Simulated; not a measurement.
A calculation on TlInTe2 (I4/mcm, No. 140) returned lattice constant a 8.447 Å, lattice parameter c 7.188 Å, cohesive energy 3.01 eV/atom.

Task: Which level of theory produced these numbers?
A) r²SCAN+rVV10
B) PBE-D3(BJ)
C) PBE
D) LDA

Result: B, PBE-D3(BJ)

The others give: r²SCAN+rVV10 8.523 Å, 7.221 Å, 2.98 eV/atom; PBE 8.710 Å, 7.314 Å, 2.66 eV/atom; LDA 8.286 Å, 7.045 Å, 3.43 eV/atom.

Unless a cell is named, each level is at its own relaxed cell (LDA 30.23, PBE 34.68, PBE-D3(BJ) 32.06, r²SCAN+rVV10 32.78 Å³/atom).

Caveats: LDA has no dispersion term either, though it tends to give short spacings of layers, chains or molecules (LDA); a distance lies near a switch of the dispersion term, which can move the cell (PBE-D3(BJ)); for this solid, built of chains of InTe4 tetrahedra with Tl between them, the relaxed cell lies over 5 % above the published volume, where the minimum can be shallow (PBE); the cell comes from a level without a dispersion term, which matters for the spacing of layers, chains or molecules (PBE). The program's density-functional and Hartree–Fock values are scalar-relativistic unless marked +SOC, with PAW data made under PBE.
